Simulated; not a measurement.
Results of G0W0@PBEsol (plane waves, hard PAW, contour deformation) for PbO (Pbcm, No. 57).

The same calculation (at the measured cell, 19.222 Å³/atom) with different numerical settings; throughout: k mesh 2×2×2:

| run | response cutoff (eV) | empty bands | quasiparticle gap on the mesh (eV) | quasiparticle gap at Γ (eV) | rough time |
|---|---|---|---|---|---|
| 1 | 70 | 376 | 3.188 | 4.061 | 10 core-min |
| 2 | 105 | 690 | 3.256 | 4.126 | 20 core-min |
| 3 | 140 | 1063 | 3.316 | 4.187 | 50 core-min |
| 4 | 175 | 1485 | 3.360 | 4.235 | 90 core-min |
| 5 | 210 | 1952 | 3.390 | 4.268 | 2 core-h |

In the column quasiparticle gap at Γ (eV) the first row differs from the last by -0.207 and the next to last by -0.033.

The last row is no converged limit: other settings stay fixed.

Spin–orbit coupling is not included.

Note: filled d or f shells below the valence bands can shift G0W0 gaps through exchange with them, which wasn't tested here.
